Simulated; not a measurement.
Related cells compared by their volume per atom.

Cell A: ScOF (Pbcm), 12 atoms in the cell; this is a structure built by hand that this text hasn't matched to a measured one, k-point mesh 8×8×6 on the run's own vectors.
```
CELL_PARAMETERS angstrom
      0.00000     5.02317     0.00000
      0.00000     0.00000     5.34450
      5.25418     0.00000     0.00000
ATOMIC_POSITIONS crystal
  Sc 0.31273 0.28766 0.01897
  Sc 0.68727 0.78766 0.98103
  Sc 0.31273 0.78766 0.48103
  Sc 0.68727 0.28766 0.51897
  F  0.06022 0.28767 0.35369
  F  0.93978 0.78767 0.64631
  F  0.06022 0.78767 0.14631
  F  0.93978 0.28767 0.85369
  O  0.46649 0.53766 0.75000
  O  0.53351 0.03766 0.25000
  O  0.46649 0.03766 0.75000
  O  0.53351 0.53766 0.25000
```

Cell B: ScOF (P2₁), 12 atoms in the cell; this is a structure built by hand that this text hasn't matched to a measured one, k-point mesh 8×8×6 on the run's own vectors.
```xyz
12
Lattice="5.0793 0.0000 -0.1611 0.0000 5.1173 0.0000 -0.1680 0.0000 5.2729" Properties=species:S:1:pos:R:3 pbc="T T T"
Sc     1.3027     1.1284     0.0355
Sc     3.6087     3.6870     5.0764
Sc     1.3522     3.8189     2.3035
Sc     3.5591     1.2603     2.8084
F      0.2415     1.9513     1.9508
F      4.6699     4.5100     3.1611
O      0.3410     4.5575     0.7345
O      4.5704     1.9988     4.3773
F      2.1141     2.5250     3.8318
F      2.7973     5.0836     1.2800
O      2.2705     5.0861     3.8854
O      2.6409     2.5274     1.2265
```

Cell C: ScOF (Pca2₁), 12 atoms in the cell; this is a structure built by hand that this text hasn't matched to a measured one, k-point mesh 8×8×6 on the run's own vectors.
```yaml
crystal:
  lattice:
    - [0.00000, 4.93191, 0.00000]
    - [0.00000, 0.00000, 5.31485]
    - [5.82918, 0.00000, 0.00000]
  atoms:
    - { symbol: Sc, position: [0.21065, 0.20466, 0.08242] }
    - { symbol: Sc, position: [0.78935, 0.70466, 0.91758] }
    - { symbol: Sc, position: [0.21065, 0.70466, 0.41758] }
    - { symbol: Sc, position: [0.78935, 0.20466, 0.58242] }
    - { symbol: O, position: [0.02958, 0.37406, 0.35655] }
    - { symbol: O, position: [0.97042, 0.87406, 0.64345] }
    - { symbol: O, position: [0.02958, 0.87406, 0.14345] }
    - { symbol: O, position: [0.97042, 0.37406, 0.85655] }
    - { symbol: F, position: [0.52014, 0.53428, 0.62968] }
    - { symbol: F, position: [0.47986, 0.03428, 0.37032] }
    - { symbol: F, position: [0.52014, 0.03428, 0.87032] }
    - { symbol: F, position: [0.47986, 0.53428, 0.12968] }
```

Plane-wave PAW calculations with the program, its default PAW set. Each column's cells are at rest at that level. No structure search was made; lower ones may exist. The meshes named are those of the closing points.

Values (Å³):

```csv
system,PBE,r2SCAN (own geometry)
A,11.75,11.40
B,11.41,11.09
C,12.73,12.39
```

With PBE the value is lowest for B and highest for C. With r2SCAN (own geometry) the value is lowest for B and highest for C.
